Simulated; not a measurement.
We consider wurtzite ZnSe (metastable phase), described by r²SCAN (plane waves, PAW).

Numerical settings: plane-wave cutoff 560 eV, 12×12×6 k mesh (along the axes of the cell as run), Fermi–Dirac smearing 0.01 eV, scalar-relativistic PAW data made under PBE.

Results at a series of volumes:

| V (Å³/atom) | E − E_lowest (meV/atom) | P (GPa) |
|---|---|---|
| 21.846 | 7.92 | 2.896 |
| 22.301 | 1.91 | 1.369 |
| 22.756 | 0.00 | -0.002 |
| 23.211 | 1.78 | -1.232 |
| 23.667 | 6.88 | -2.336 |

Problem. Estimate the bulk modulus from the pressures at 22.301 and 23.211 Å³/atom, and compare it with a fit to all energies.

Solution. B = −V dP/dV. Between V = 22.301 and 23.211 Å³/atom, dP/dV = (-1.232 − (1.369))/(23.211 − 22.301) = -2.86 GPa per Å³/atom; at the midpoint 22.756 Å³/atom this gives B ≈ 65.0 GPa. The third-order Birch–Murnaghan fit gives V0 = 22.756 Å³/atom, B0 = 64.9 GPa, B′ = 4.4, which lies within 1 % of that estimate.

Shape and atoms are relaxed at each volume.

Note: the bulk modulus comes from volumes at which shape and atoms were relaxed.

Computing time: about 15 core-minutes (a rough figure).
